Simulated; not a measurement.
in.yaml

```yaml
crystal:
  periodic: [false, false, false]
  atoms:
    - {symbol: Ga, position_ang: [0.064579, -0.251100, 2.282047]}
    - {symbol: B, position_ang: [-0.100343, -0.265076, 0.065118]}
    - {symbol: P, position_ang: [-0.023668, -0.321690, -1.652568]}
    - {symbol: H, position_ang: [0.059432, 0.837866, -0.694596]}
basis:
  gaussian: {orbitals: STO-3G}
hamiltonian: {pseudopotentials: {relativity: none}}
correlation: {method: sc_nevpt2, electrons: valence, active_space: {window: {electrons: 12, orbitals: 6}}}
output: {forces: true}
```

```sh
$ dft run in.yaml --threads 1 --pin off --events-out ev --progress --plain --max-ram 2393MiB
```

The program prints:

```
346 factors; integrals over basis functions are off by at most 2.1e-4 eV
mean field evaluation 1: about -61565.4571 eV, gradient 1.5e1 eV
mean field evaluation 2: about -61565.4756 eV, gradient 1.5e1 eV
mean field evaluation 4: about -61566.7457 eV, gradient 3.3e0 eV
mean field evaluation 8: about -61566.7948 eV, gradient 1.6e0 eV
mean field evaluation 16: about -61567.4212 eV, gradient 3.4e0 eV
mean field evaluation 32: about -61567.4714 eV, gradient 1.2e0 eV
mean field evaluation 64: about -61567.4965 eV, gradient 1.1e0 eV
mean field evaluation 96: about -61567.5039 eV, gradient 2.7e-1 eV
mean field evaluation 128: about -61560.1891 eV, gradient 1.9e1 eV
mean field evaluation 160: about -61566.8063 eV, gradient 3.1e-2 eV
mean field evaluation 192: about -61567.5095 eV, gradient 2.1e-1 eV
mean field evaluation 224: about -61567.5096 eV, gradient 3.7e-1 eV
mean field -61567.51921181 eV, -2262.5645990705 hartree, gradient 1.1e-6 eV, S^2 0.000000; 15 other end points of the search recorded, 0 dependent functions left out; unrestricted orbitals would lower it
reference -61567.51921181 eV, -2262.5645990705 hartree; 26, 26 occupied and 7, 7 virtual orbitals, 346 factors
state -61567.51921181 eV, -2262.5645990705 hartree
state -61567.51921181 eV, -2262.5645990705 hartree; corrected -61571.07601734 eV, -2262.6953092629 hartree
the calculation of the forces begins
Error: an active orbital is full or empty, and SC-NEVPT2 has no forces then: leave it out of the active space
```

The run gave no result to rely on (stopped by an error).

Ran on 1 thread of Arm Neoverse V1, shared host: 4 s wall, 0.08 GiB peak host memory.
